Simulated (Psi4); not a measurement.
# HF/3-21G run of CH2BN (BH2(CN))

What is the vertical singlet–triplet gap of CH2BN (BH2(CN)) at HF/3-21G? 

The results are computed with Psi4 1.11.

1 further run of the same task is left out (set aside as unsound or not needed).

## (1) Starting point

CH2BN: 5 atoms, total charge 0, spin state singlet. SMILES: `[H]B([H])C#N`. The coordinates come from a GFN2-xTB relaxation.

Bond lengths: B1–C4 1.511 Å, C4–N5 1.149 Å, B1–H2 1.166 Å, B1–H3 1.166 Å. Angles: B1–C4–N5 180.0°, H2–B1–C4 118.9°, H3–B1–C4 118.9°, H2–B1–H3 122.2°.

## (2) The energy at HF/3-21G

File job.py:

```python
import psi4

psi4.set_memory('1600 MB')
psi4.set_num_threads(1)
psi4.core.set_output_file('output.dat', False)

mol = psi4.geometry("""
0 1
B      0.303740     0.527560     0.008500
H      1.468860     0.505990     0.058320
H     -0.298270     1.526000    -0.026970
C     -0.450670    -0.781610    -0.012050
N     -1.023660    -1.777940    -0.027800
units angstrom
symmetry c1
no_reorient
no_com
""")

psi4.set_options({
    'basis': '3-21G',
    'puream': True,
    'e_convergence': 1e-09,
    'd_convergence': 1e-08,
    'scf_type': 'pk',
})

e, wfn = psi4.energy("hf", molecule=mol, return_wfn=True)
print('E =', round(e, 9))
```

Started as:

```bash
$ python job.py
```

output.dat, cut to the lines that bear on the results:

```text
[...]
  Running in c1 symmetry.
[...]
  Nuclear repulsion =   46.535006320143779
[...]
  Multiplicity = 1
[...]
  Nalpha       = 10
  Nbeta        = 10
[...]
    Number of basis functions: 31
[...]
   @RHF iter   1:  -117.44771242900021   -1.12788e+00   7.31180e-03 ADIIS/DIIS
[...]
   @RHF iter  11:  -117.48018400607063   -2.31637e-12   6.45016e-09 DIIS
[...]
    Orbital Energies [Eh]
    ---------------------
    Doubly Occupied:
       1A    -15.530512     2A    -11.211043     3A     -7.621763
       4A     -1.259115     5A     -0.827088     6A     -0.623268
       7A     -0.572321     8A     -0.556844     9A     -0.495165
      10A     -0.471720
[...]
  @RHF Final Energy:  -117.48018400607063
   => Energetics <=
    Nuclear Repulsion Energy =             46.5350063201437791
    One-Electron Energy =                -249.6927013945419844
    Two-Electron Energy =                  85.6775110683275614
    Total Energy =                       -117.4801840060706297
[...]
 Multipole Moments:
 ------------------------------------------------------------------------------------
     Multipole            Electronic (a.u.)      Nuclear  (a.u.)        Total (a.u.)
 ------------------------------------------------------------------------------------
 L = 1.  Multiply by 2.5417464519 to convert [e a0] to [Debye]
 Dipole X            :         14.1028719          -13.5688950            0.5339769
 Dipole Y            :         24.4838877          -23.5562865            0.9276012
 Dipole Z            :          0.3797837           -0.3648116            0.0149720
 Magnitude           :                                                    1.0704202
[...]
```

Standard output:

```text
E = -117.480184006
```

Run time: 3.3 s. Hardware: 1 thread of Intel Xeon Platinum 8175M at 2.50GHz (Skylake/Cascade Lake), shared host; peak memory 0.18 GiB.

## (3) The triplet: energy and forces at UHF/3-21G

File calc.inp:

```
memory 1.6 GB

molecule mol {
  0 3
  B
  H 1 1.166384
  H 1 1.166429 2 122.18691
  C 1 1.51112 2 118.89836 3 179.94248
  N 4 1.149452 2 153.74582 1 179.98205
  symmetry c1
}

set globals {
  reference uhf
  puream true
  e_convergence 1e-09
  d_convergence 1e-08
  scf_type pk
  maxiter 200
}

energy_value, wavefunction = gradient('hf/3-21G', return_wfn=True)
oeprop(wavefunction, 'MAYER_INDICES', 'LOWDIN_CHARGES', 'DIPOLE')
print_variables()
```

Started as:

```bash
$ psi4 calc.inp calc.out -n 1
```

calc.out, cut to the lines that bear on the results:

```text
[...]
  Running in c1 symmetry.
[...]
  Nuclear repulsion =   46.534996386820723
[...]
  Multiplicity = 3
[...]
  Nalpha       = 11
  Nbeta        = 9
[...]
    Number of basis functions: 31
[...]
   @UHF iter   1:  -117.25067887616007   -9.30851e-01   7.01175e-03 DIIS/ADIIS
[...]
   @UHF iter  22:  -117.31849015219950   -1.79057e-12   9.76461e-09 DIIS
[...]
   @S^2 Observed:                2.044542950E+00
[...]
  @UHF Final Energy:  -117.31849015219950
   => Energetics <=
    Nuclear Repulsion Energy =             46.5349963868207226
    One-Electron Energy =                -248.8481724770546748
    Two-Electron Energy =                  84.9946859380344506
    Total Energy =                       -117.3184901521995016
  UHF NO Occupations:
  HONO-2 :    9  A 1.9800201
  HONO-1 :   10  A 1.0000000
[...]
  -Total Gradient:
     Atom            X                  Y                   Z
    ------   -----------------  -----------------  -----------------
       1       -0.000055153440     0.037551921166     0.020792107745
       2        0.000011919795     0.003386468934    -0.011869932552
       3        0.000011932947    -0.008214810003     0.009171847867
       4        0.000241227218    -0.225182276440    -0.124154987737
       5       -0.000209926519     0.192458696343     0.106060964677
[...]
 Multipole Moments:
 ------------------------------------------------------------------------------------
     Multipole            Electronic (a.u.)      Nuclear  (a.u.)        Total (a.u.)
 ------------------------------------------------------------------------------------
 L = 1.  Multiply by 2.5417464519 to convert [e a0] to [Debye]
 Dipole X            :          0.0013097           -0.0012055            0.0001043
 Dipole Y            :         -2.2017781            2.0500386           -0.1517395
 Dipole Z            :         -1.2161396            1.1313581           -0.0847815
 Magnitude           :                                                    0.1738183
[...]
```

It took 3.9 s on 1 thread of Intel Xeon Platinum 8175M at 2.50GHz (Skylake/Cascade Lake), shared host; peak memory 0.18 GiB.

## (4) Summary of results

At HF/3-21G:

| quantity | value |
| --- | --- |
| singlet: total energy | -117.48018 Eh |
| singlet: dipole moment | 2.72 D |
| singlet: HOMO energy | -12.84 eV |
| singlet: LUMO energy | 0.76 eV |
| singlet: HOMO–LUMO gap | 13.59 eV |
| triplet: total energy | -117.31849 Eh |
| triplet: dipole moment | 0.44 D |
| triplet: HOMO energy (highest over α and β) | -7.91 eV |
| triplet: LUMO energy (lowest over α and β) | -2.95 eV |
| triplet: ⟨S²⟩ | 2.045 |
| triplet: largest force on an atom | 13.223 eV/Å |
| vertical energy of the triplet above the singlet | 4.400 eV |

In words: At this shape the triplet lies 4.40 eV (425 kJ/mol) above the singlet.
